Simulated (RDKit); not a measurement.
# C3H3F (SMILES FC1=CC1) at 3 levels

Aim: a comparison of 3 runs (MMFF94, UFF, extended Hückel) of C3H3F. 

Program for the calculation: RDKit 2026.09.1.

1 further run of the same task is left out (set aside as unsound or not needed).

**1. The molecule**

C3H3F has 7 atoms, charge 0, and is taken as a singlet. As SMILES, `FC1=CC1`. The shape is that of a GFN2-xTB optimisation.

Bond lengths: F1–C2 1.317 Å, C2–C3 1.292 Å, C2–C4 1.483 Å, C3–C4 1.527 Å, C3–H5 1.060 Å, C4–H6 1.084 Å, C4–H7 1.085 Å. Some angles: F1–C2–C3 150.0°, F1–C2–C4 143.6°, C3–C2–C4 66.3°, C2–C3–C4 62.8°, C2–C4–C3 50.8°, C2–C3–H5 151.9°, C4–C3–H5 145.2°, C2–C4–H6 119.8°, C2–C4–H7 119.9°, C3–C4–H6 119.5°.

**2. A single-point energy at MMFF94 (run 1)**

The input, mol.sdf:

```

     RDKit          3D

  7  7  0  0  0  0  0  0  0  0999 V2000
   -1.5796   -1.3252    0.5456 F   0  0  0  0  0  0  0  0  0  0  0  0
   -0.5330   -0.6144    0.1814 C   0  0  0  0  0  0  0  0  0  0  0  0
    0.6824   -0.5530   -0.2535 C   0  0  0  0  0  0  0  0  0  0  0  0
   -0.0271    0.7710    0.0220 C   0  0  0  0  0  0  0  0  0  0  0  0
    1.5819   -1.0071   -0.5836 H   0  0  0  0  0  0  0  0  0  0  0  0
    0.2436    1.3505    0.8976 H   0  0  0  0  0  0  0  0  0  0  0  0
   -0.3682    1.3782   -0.8094 H   0  0  0  0  0  0  0  0  0  0  0  0
  2  1  1  0
  3  2  2  0
  4  3  1  0
  4  2  1  0
  5  3  1  0
  6  4  1  0
  7  4  1  0
M  END
$$$$
```

The input, run.py:

```python
import json
import numpy as np
from rdkit import Chem
from rdkit.Chem import AllChem

mol = Chem.MolFromMolFile("mol.sdf", removeHs=False)
symbols = [a.GetSymbol() for a in mol.GetAtoms()]
start = mol.GetConformer().GetPositions().copy()

props = AllChem.MMFFGetMoleculeProperties(mol, mmffVariant="MMFF94")
ff = AllChem.MMFFGetMoleculeForceField(mol, props)
e = ff.CalcEnergy()
g = np.array(ff.CalcGrad()).reshape(-1, 3)
print(f"MMFF94 energy {e:.5f} kcal/mol, gradient norm {np.linalg.norm(g):.4f} kcal/mol/angstrom")
print("atom  type  charge   gradient")
for i, a in enumerate(symbols):
    print(f"{a:<2}{i + 1:<3} {props.GetMMFFAtomType(i):4d} {props.GetMMFFPartialCharge(i):8.4f}  " + " ".join(f"{c:9.4f}" for c in g[i]))
names = ["Bond", "Angle", "StretchBend", "Oop", "Torsion", "VdW", "Ele"]
terms = []
for name in names:
    for other in names:
        getattr(props, f"SetMMFF{other}Term")(other == name)
    terms.append(AllChem.MMFFGetMoleculeForceField(mol, props).CalcEnergy())
    print(f"{name:<12} {terms[-1]:11.5f} kcal/mol")
json.dump(dict(symbols=symbols, start=start.tolist(), energy=e, gradient=g.tolist(), charges_other=[props.GetMMFFPartialCharge(i) for i in range(len(symbols))], atom_types=[str(props.GetMMFFAtomType(i)) for i in range(len(symbols))], energy_term_names=names, energy_terms=terms), open("results.json", "w"))
```

On the command line:

```
$ python run.py
```

Output:

```text
MMFF94 energy 46.83952 kcal/mol, gradient norm 90.4951 kcal/mol/angstrom
atom  type  charge   gradient
F 1     11  -0.1495    -9.9003   -0.6560    3.5677
C 2      2   0.1095   -11.7648  -53.8769    3.3100
C 3      2  -0.1900    22.3262  -27.3129   -8.3172
C 4     22  -0.1200     1.8023   57.8345    0.3492
H 5      5   0.1500    -0.1525   -0.9829   -0.0113
H 6      5   0.1000    -2.8035   12.5017   -4.0432
H 7      5   0.1000     0.4927   12.4924    5.1449
Bond             4.29325 kcal/mol
Angle           44.71117 kcal/mol
StretchBend     -0.52897 kcal/mol
Oop              0.00000 kcal/mol
Torsion          0.00001 kcal/mol
VdW             -0.13235 kcal/mol
Ele             -1.50359 kcal/mol
```

Run time: 0.24 s. Hardware: 1 thread of Arm Neoverse V1, shared host.

**3. The energy at UFF (run 2)**

mol.sdf is that of step 2.

The input, job.py:

```python
import json
import numpy as np
from rdkit import Chem
from rdkit.Chem import AllChem

mol = Chem.MolFromMolFile("mol.sdf", removeHs=False)
symbols = [a.GetSymbol() for a in mol.GetAtoms()]
start = mol.GetConformer().GetPositions().copy()

ff = AllChem.UFFGetMoleculeForceField(mol)
e = ff.CalcEnergy()
g = np.array(ff.CalcGrad()).reshape(-1, 3)
print(f"UFF energy {e:.5f} kcal/mol, gradient norm {np.linalg.norm(g):.4f} kcal/mol/angstrom")
json.dump(dict(symbols=symbols, start=start.tolist(), energy=e, gradient=g.tolist()), open("results.json", "w"))
```

On the command line:

```
$ python job.py
```

Output:

```text
UFF energy 142.04333 kcal/mol, gradient norm 435.9782 kcal/mol/angstrom
```

It took 0.22 s on 1 thread of Arm Neoverse V1, shared host.

**4. Energy and one-electron properties at extended Hückel (run 3)**

The input, mol.xyz:

```xyz
7

F     -1.579620    -1.325180     0.545550
C     -0.532960    -0.614430     0.181390
C      0.682390    -0.552980    -0.253540
C     -0.027130     0.771010     0.021950
H      1.581910    -1.007140    -0.583570
H      0.243650     1.350510     0.897640
H     -0.368240     1.378210    -0.809410
```

The input, job.py:

```python
# eht eht with RDKit
import json
import numpy as np
from rdkit import Chem
from rdkit.Chem import AllChem
from rdkit.Chem import rdDetermineBonds
from rdkit.Chem import rdEHTTools

m = Chem.MolFromXYZFile("mol.xyz")
symbols = [a.GetSymbol() for a in m.GetAtoms()]
start = m.GetConformer().GetPositions().copy()

ok, res = rdEHTTools.RunMol(m, keepOverlapAndHamiltonianMatrices=True)
if not ok:
    raise RuntimeError("the extended Hueckel run failed")
eps = np.array(res.GetOrbitalEnergies())
nel = res.numElectrons
homo = (nel + 1) // 2 - 1
print(f"{res.numOrbitals} orbitals, {nel} valence electrons, sum of one-electron energies {res.totalEnergy:.4f} eV")
for i in range(max(0, homo - 8), min(len(eps), homo + 6)):
    print(f"{i + 1:4d} {eps[i]:10.4f} eV", "(HOMO)" if i == homo else "(LUMO)" if i == homo + 1 else "")
q = np.array(res.GetAtomicCharges())
print("Mulliken charges:", " ".join(f"{a}{i + 1}={c:+.3f}" for i, (a, c) in enumerate(zip(symbols, q))))
op = res.GetReducedOverlapPopulationMatrix()
pairs = [(k, i, op[i * (i + 1) // 2 + k]) for i in range(len(symbols)) for k in range(i) if abs(op[i * (i + 1) // 2 + k]) > 0.1]
print("reduced overlap populations above 0.1")
for k, i, p in pairs:
    print(f"  {symbols[k]}{k + 1}-{symbols[i]}{i + 1} {p:7.3f}")
json.dump(dict(symbols=symbols, start=start.tolist(), energy=res.totalEnergy * 23.060548, homo=eps[homo], lumo=eps[homo + 1] if homo + 1 < len(eps) else None, orbital_energies=eps.round(4).tolist(), charges_mulliken=q.tolist(), bond_orders=[[k + 1, i + 1, round(p, 4)] for k, i, p in pairs], nel=nel), open("results.json", "w"))
```

On the command line:

```
$ python job.py
```

Output:

```text
19 orbitals, 22 valence electrons, sum of one-electron energies -438.9955 eV
   3   -21.5399 eV
   4   -19.5955 eV
   5   -18.3497 eV
   6   -18.2865 eV
   7   -16.9945 eV
   8   -15.8806 eV
   9   -13.7923 eV
  10   -13.1454 eV
  11   -12.4052 eV (HOMO)
  12    -7.2934 eV (LUMO)
  13    -2.3874 eV
  14     7.2154 eV
  15     9.0213 eV
  16    14.9498 eV
Mulliken charges: F1=-0.492 C2=+0.697 C3=-0.236 C4=-0.067 H5=+0.081 H6=+0.009 H7=+0.009
reduced overlap populations above 0.1
  F1-C2   0.538
  C2-C3   1.310
  C2-C4   0.651
  C3-C4   0.554
  C3-H5   0.790
  C4-H6   0.797
  C4-H7   0.797
```

Wall time 0.24 s (1 thread of Arm Neoverse V1, shared host).

Atomic charges (e):

| atom | Mulliken |
| --- | --- |
| F1 | -0.492 |
| C2 | +0.697 |
| C3 | -0.236 |
| C4 | -0.067 |
| H5 | +0.081 |
| H6 | +0.009 |
| H7 | +0.009 |

**5. All runs side by side**

| run | level | task | energy (Eh) | largest force (eV/Å) | wall time |
| --- | --- | --- | --- | --- | --- |
| 1 | MMFF94 | energy | 0.074644 | 2.509 | 0.24 s |
| 2 | UFF | energy | 0.226360 | 11.782 | 0.22 s |
| 3 | extended Hückel | properties | -16.132786 | – | 0.24 s |

**6. What came out**

| quantity | value |
| --- | --- |
| run 3: sum of orbital energies | -16.13279 Eh |
| run 3: HOMO energy | -12.41 eV |
| run 3: LUMO energy | -7.29 eV |
| run 3: HOMO–LUMO gap | 5.11 eV |

What this shows: Force-field and semi-empirical energies have zeros of their own, so their totals don't compare. All runs together took 0.7 s, the longest 0.24 s.
